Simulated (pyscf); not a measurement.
PySCF, gas phase, ωB97X-D3(BJ)/def2-SVP geometries.

### Question
For the elementary gas-phase step H₃Si–O–Hf(Cl)(Cl)–Cl (SMILES [SiH3][O][Hf]([Cl])([Cl])[Cl]) + H₂ (SMILES [H][H]) → Cl–HfH(Cl)–Cl (SMILES [Cl][HfH]([Cl])[Cl]) + HO–SiH₃ (SMILES O[SiH3]) (singlet surface; Hf–O, H–H broken, H–Hf, H–O formed), what barrier and reaction energy does ωB97M-D3(BJ)/def2-TZVP give, measured from the separated reactants?

### Answer
ΔE‡ = 36.7 kcal/mol, ΔE = +45.3 kcal/mol. Zero-point energy shifts the barrier by +2.7 kcal/mol. It is a four-centre exchange, with an imaginary mode of 1139i cm⁻¹. On the product side the descent ends in an adduct with a Hf–O contact, 21.9 kcal/mol under the separated species and 8.9 kcal/mol under the saddle at ωB97X-D3(BJ)/def2-TZVP. At ωB97M-D3(BJ) the saddle lies under the separated products, which points to a path from their complex (located at ωB97X-D3(BJ) alone), and parting the products costs more than the saddle. What is counted as broken (Hf–O) persists as a longer contact in the product adduct; parting that adduct is a step of its own. At the saddle there is also a short H–Hf contact that neither side keeps. This is the saddle that the search found; another between the same sides may lie lower. Elements past Kr carry the def2 core potentials, without spin-orbit coupling.
